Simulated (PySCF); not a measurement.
Non-relativistic Hamiltonian, in vacuum, single conformer, rapidly exchanging positions averaged. GFN2-xTB structure; σ from GIAO-PBE0/pcSseg-1; PySCF 2.14.0 with density-fitted response routines.

Shifts are taken against calculated references (same method and geometry level): ¹H, ¹³C vs TMS. Shifts are as computed. Against solution values, carbons near 30 ppm lie about +3 ppm off and those near 130 ppm about +5 ppm. Of 1211 compounds with measured shifts, 218 miss one by over three times the rms of a fit or turn the order of signals round; such compounds aren't used in these exercises.

Problem. Order these molecules by the shift of their most shielded carbon, lowest δ first.
A. FC(F)(F)c1cpccn1
B. c1ccc(-n2cccc2)cc1
C. O=CC#C[Si@H]([SiH3])[SiH2][SiH3]
D. C#CCC(=O)C#C
E. Cc1ccc(OC(F)F)o1

Solution. E (16.1 ppm, methyl carbon on an aromatic ring), D (39.5 ppm, sp3 CH2 α to a carbonyl), C (107.1 ppm, alkyne carbon), B (117.5 ppm, aromatic CH), A (131.8 ppm, CF3 carbon).

Problem. Order these molecules by the shift of their most deshielded carbon-bound hydrogen, lowest δ first.
A. c1ccc(-n2cccc2)cc1
B. O=CC#C[Si@H]([SiH3])[SiH2][SiH3]
C. C=N[SiH2][Si@H](OC)N(C)C
D. C#CCC(=O)C#C
E. Cc1ccc(OC(F)F)o1

Solution. D (3.32 ppm, hydrogen on an sp3 CH2 α to a carbonyl), E (7.25 ppm, hydrogen on an sp3 CH bonded to 2 F and O), A (7.74 ppm, hydrogen on an aromatic CH), C (8.84 ppm, hydrogen on a C=N carbon), B (9.47 ppm, hydrogen on an aldehyde carbonyl carbon).

Problem. How many ¹³C and ¹H signals does each give (equivalence by symmetry and fast rotation, but not about amide C–N or C=N bonds)? `C=N[SiH2][Si@H](OC)N(C)C`, `C#CCC(=O)C#C`, `c1ccc(-n2cccc2)cc1`, `Cc1ccc(OC(F)F)o1`, `FC(F)(F)c1cpccn1`, `O=CC#C[Si@H]([SiH3])[SiH2][SiH3]`

Solution. C=N[SiH2][Si@H](OC)N(C)C: 3 C, 7 H; C#CCC(=O)C#C: 6 C, 3 H; c1ccc(-n2cccc2)cc1: 6 C, 5 H; Cc1ccc(OC(F)F)o1: 6 C, 4 H; FC(F)(F)c1cpccn1: 5 C, 3 H; O=CC#C[Si@H]([SiH3])[SiH2][SiH3]: 3 C, 6 H.

Time and hardware: 6 timed runs behind this (PBE0/pcSseg-1 NMR shielding; inputs of 11 to 23 atoms) needed 11 s to 2.6 min of wall time each (median 48 s), on one thread of various Arm Neoverse and Intel Xeon processors (where recorded). Some hosts were shared with other jobs.
